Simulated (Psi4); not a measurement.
# SVWN5/cc-pVDZ run of C2H6S2 (dimethyl disulfide)

What is the vertical singlet–triplet gap of C2H6S2 (dimethyl disulfide) at SVWN5/cc-pVDZ? 

The calculation is run with Psi4 1.11.

3 further runs of the same task are left out: 3 set aside as unsound or not needed.

**1. The system as given**

C2H6S2: 10 atoms, total charge 0, spin state singlet. As SMILES, `CSSC`. The coordinates come from a PBE0-D4/def2-TZVP relaxation. This is one conformer, not always the lowest.

Bond lengths: C1–S2 1.805 Å, S2–S3 2.027 Å, S3–C4 1.805 Å, C1–H5 1.090 Å, C1–H6 1.089 Å, C1–H7 1.093 Å, C4–H8 1.093 Å, C4–H9 1.090 Å, C4–H10 1.089 Å. Some angles: C1–S2–S3 103.4°, S2–S3–C4 103.4°, S2–C1–H5 111.3°, S2–C1–H6 110.5°, S2–C1–H7 106.2°, S3–C4–H8 106.2°, S3–C4–H9 111.3°, S3–C4–H10 110.6°, H5–C1–H6 110.3°, H5–C1–H7 109.0°.

**2. Energy and forces at SVWN5/cc-pVDZ**

Contents of calc.py:

```python
import psi4

psi4.set_memory(1600000000)
psi4.set_num_threads(1)
psi4.core.set_output_file('psi4.out', False)

mol = psi4.geometry("""
0 1
C     -1.051300     1.501800    -0.317200
S      0.740400     1.356700    -0.153900
S      0.967800    -0.119700     1.216900
C      0.915200    -1.624600     0.221900
H     -1.485400     0.595200    -0.738400
H     -1.506100     1.726500     0.646700
H     -1.228700     2.332500    -1.004300
H      1.095800    -2.452600     0.911400
H     -0.061400    -1.758100    -0.243200
H      1.696600    -1.608900    -0.536800
symmetry c1
""")

psi4.set_options({
    'basis': 'cc-pVDZ',
    'reference': 'rks',
    'puream': True,
    'e_convergence': 1e-09,
    'd_convergence': 1e-08,
    'scf_type': 'pk',
    'dft_radial_points': 99,
    'dft_spherical_points': 590,
})

e, wfn = psi4.gradient('scf', dft_functional={"name": "SVWN5", "x_functionals": {"LDA_X": {}}, "c_functionals": {"LDA_C_VWN": {}}}, return_wfn=True)
print('gradient / Eh bohr^-1')
print(e.np.round(6))
print(f'energy = {wfn.energy():.10f} Eh')
```

On the command line:

```sh
$ python calc.py
```

psi4.out:

```text
[...]
  Running in c1 symmetry.
[...]
  Nuclear repulsion =  223.208564869706038
[...]
  Multiplicity = 1
[...]
  Nalpha       = 25
  Nbeta        = 25
[...]
    Number of basis functions: 94
[...]
   @RKS iter   1:  -872.20560858952354    1.95987e-01   1.03223e-02 ADIIS/DIIS
[...]
   @RKS iter  12:  -872.70529586268844   -7.50333e-12   5.75601e-09 DIIS
[...]
    Orbital Energies [Eh]
    ---------------------
    Doubly Occupied:
       1A    -87.730021     2A    -87.730017     3A     -9.803754
       4A     -9.803751     5A     -7.648413     6A     -7.648386
       7A     -5.707156     8A     -5.706916     9A     -5.701934
      10A     -5.701874    11A     -5.693287    12A     -5.693284
      13A     -0.756337    14A     -0.685997    15A     -0.608002
      16A     -0.524219    17A     -0.408414    18A     -0.390312
      19A     -0.389929    20A     -0.373838    21A     -0.360181
      22A     -0.322184    23A     -0.284078    24A     -0.205767
      25A     -0.200299
[...]
  @RKS Final Energy:  -872.70529586268844
   => Energetics <=
    Nuclear Repulsion Energy =            223.2085648697060378
    One-Electron Energy =               -1650.2539541794303659
    Two-Electron Energy =                 615.2783279205041254
    DFT Exchange-Correlation Energy =     -60.9382344734683983
    Empirical Dispersion Energy =           0.0000000000000000
    VV10 Nonlocal Energy =                  0.0000000000000000
    Total Energy =                       -872.7052958626884447
[...]
 Multipole Moments:
 ------------------------------------------------------------------------------------
     Multipole            Electronic (a.u.)      Nuclear  (a.u.)        Total (a.u.)
 ------------------------------------------------------------------------------------
 L = 1.  Multiply by 2.5417464519 to convert [e a0] to [Debye]
 Dipole X            :          3.8923358           -4.4607244           -0.5683886
 Dipole Y            :          2.8698150           -3.2889335           -0.4191185
 Dipole Z            :          2.4444188           -2.8013943           -0.3569755
 Magnitude           :                                                    0.7913011
[...]
  -Total Gradient:
     Atom            X                  Y                   Z
    ------   -----------------  -----------------  -----------------
       1       -0.008688639419     0.001671029158    -0.001528229838
       2       -0.003214397940    -0.008411775978     0.008138446541
       3       -0.001235897188     0.005105753897    -0.010958835516
       4        0.000041493707    -0.008051076372    -0.003881472320
       5        0.005336232311     0.011099287781     0.005320473182
       6        0.005514905927    -0.002845556987    -0.011752130912
       7        0.001868202186    -0.009552263801     0.007957013847
       8       -0.002057162106     0.009423762015    -0.008080177498
       9        0.012030283023     0.001720396543     0.005604351442
      10       -0.009601842597    -0.000164649623     0.009176239646
[...]
```

On the terminal:

```text
gradient / Eh bohr^-1
[[-8.6890e-03  1.6710e-03 -1.5280e-03]
 [-3.2140e-03 -8.4120e-03  8.1380e-03]
 [-1.2360e-03  5.1060e-03 -1.0959e-02]
 [ 4.1000e-05 -8.0510e-03 -3.8810e-03]
 [ 5.3360e-03  1.1099e-02  5.3200e-03]
 [ 5.5150e-03 -2.8460e-03 -1.1752e-02]
 [ 1.8680e-03 -9.5520e-03  7.9570e-03]
 [-2.0570e-03  9.4240e-03 -8.0800e-03]
 [ 1.2030e-02  1.7200e-03  5.6040e-03]
 [-9.6020e-03 -1.6500e-04  9.1760e-03]]
energy = -872.7052958627 Eh
```

It took 43 s on 1 thread of Intel Xeon Platinum 8488C (Sapphire Rapids), shared host; peak memory 0.81 GiB.

**3. The triplet at the same level**

Contents of c2h6s2.inp:

```
memory 1600 mb

molecule {
  0 3
  C     -1.051300     1.501800    -0.317200
  S      0.740400     1.356700    -0.153900
  S      0.967800    -0.119700     1.216900
  C      0.915200    -1.624600     0.221900
  H     -1.485400     0.595200    -0.738400
  H     -1.506100     1.726500     0.646700
  H     -1.228700     2.332500    -1.004300
  H      1.095800    -2.452600     0.911400
  H     -0.061400    -1.758100    -0.243200
  H      1.696600    -1.608900    -0.536800
  symmetry c1
}

set basis cc-pVDZ
set reference uks
set puream true
set e_convergence 1e-09
set d_convergence 1e-08
set scf_type pk
set dft_radial_points 99
set dft_spherical_points 590
set maxiter 200

energy_value, wavefunction = gradient('scf', dft_functional={"name": "SVWN5", "x_functionals": {"LDA_X": {}}, "c_functionals": {"LDA_C_VWN": {}}}, return_wfn=True)
oeprop(wavefunction, 'WIBERG_LOWDIN_INDICES', 'MULLIKEN_CHARGES', 'MAYER_INDICES', title='SCF')
```

On the command line:

```sh
$ psi4 -i c2h6s2.inp -o c2h6s2.out -n 1
```

c2h6s2.out, cut to the lines that bear on the results:

```text
[...]
  Running in c1 symmetry.
[...]
  Nuclear repulsion =  223.208564869706038
[...]
  Multiplicity = 3
[...]
  Nalpha       = 26
  Nbeta        = 24
[...]
    Number of basis functions: 94
[...]
   @UKS iter   1:  -872.03873857088593    3.62857e-01   1.03683e-02 DIIS/ADIIS
[...]
   @UKS iter  17:  -872.54982488843586   -7.94671e-11   9.56553e-09 DIIS
[...]
   @S^2 Observed:                2.001858634E+00
[...]
  @UKS Final Energy:  -872.54982488843586
   => Energetics <=
    Nuclear Repulsion Energy =            223.2085648697060378
    One-Electron Energy =               -1650.2173816569084011
    Two-Electron Energy =                 615.4133099853411295
    DFT Exchange-Correlation Energy =     -60.9543180865747303
    Empirical Dispersion Energy =           0.0000000000000000
    VV10 Nonlocal Energy =                  0.0000000000000000
    Total Energy =                       -872.5498248884358645
[...]
 Multipole Moments:
[...]
  -Total Gradient:
     Atom            X                  Y                   Z
    ------   -----------------  -----------------  -----------------
       1       -0.013109482523     0.002995285977     0.017316829209
       2        0.014898859313    -0.111666813147     0.081038717990
       3       -0.031955510312     0.099059847097    -0.091766778479
       4        0.013127948474    -0.002982407523    -0.017302210212
       5        0.008497173799     0.012769278659     0.004351879448
       6        0.002487604340    -0.000557465480    -0.015226003785
       7        0.004568033218    -0.007111562318     0.006461771733
       8       -0.001084759158     0.009696903361    -0.004271908942
       9        0.012774370611     0.002927393849     0.009026875921
      10       -0.010211204965    -0.005135658033     0.010366414962
[...]
  Mulliken Charges: (a.u.)
   Center  Symbol    Alpha    Beta     Spin     Total
       1     C     3.12739  3.11512  0.01227 -0.24251
       2     S     8.50351  7.56955  0.93396 -0.07306
       3     S     8.50348  7.56954  0.93394 -0.07303
       4     C     3.12740  3.11512  0.01228 -0.24251
       5     H     0.45711  0.44719  0.00991  0.09570
       6     H     0.46374  0.42974  0.03400  0.10652
       7     H     0.44826  0.43841  0.00985  0.11333
       8     H     0.44826  0.43841  0.00985  0.11333
       9     H     0.45712  0.44719  0.00992  0.09569
      10     H     0.46374  0.42973  0.03401  0.10654
[...]
```

Run time: 57 s. Hardware: 1 thread of Intel Xeon Platinum 8488C (Sapphire Rapids), shared host; peak memory 0.81 GiB.

**4. Summary of results**

Level: SVWN5/cc-pVDZ.

```
                                        quantity          value
                           singlet: total energy  -872.70530 Eh
                          singlet: dipole moment         2.01 D
                            singlet: HOMO energy       -5.45 eV
                            singlet: LUMO energy       -1.04 eV
                          singlet: HOMO–LUMO gap        4.41 eV
               singlet: largest force on an atom     0.690 eV/Å
                           triplet: total energy  -872.54982 Eh
                          triplet: dipole moment         2.39 D
     triplet: HOMO energy (highest over α and β)       -1.21 eV
                                   triplet: ⟨S²⟩          2.002
               triplet: largest force on an atom     7.136 eV/Å
vertical energy of the triplet above the singlet       4.231 eV
```

In words: At this shape the triplet lies 4.23 eV (408 kJ/mol) above the singlet. The largest force (singlet) is 0.69 eV/Å: the shape isn't a stationary point for this species at this level. Mulliken charges (triplet) run from -0.24 on C1 to +0.11 on H7; they depend strongly on the basis.
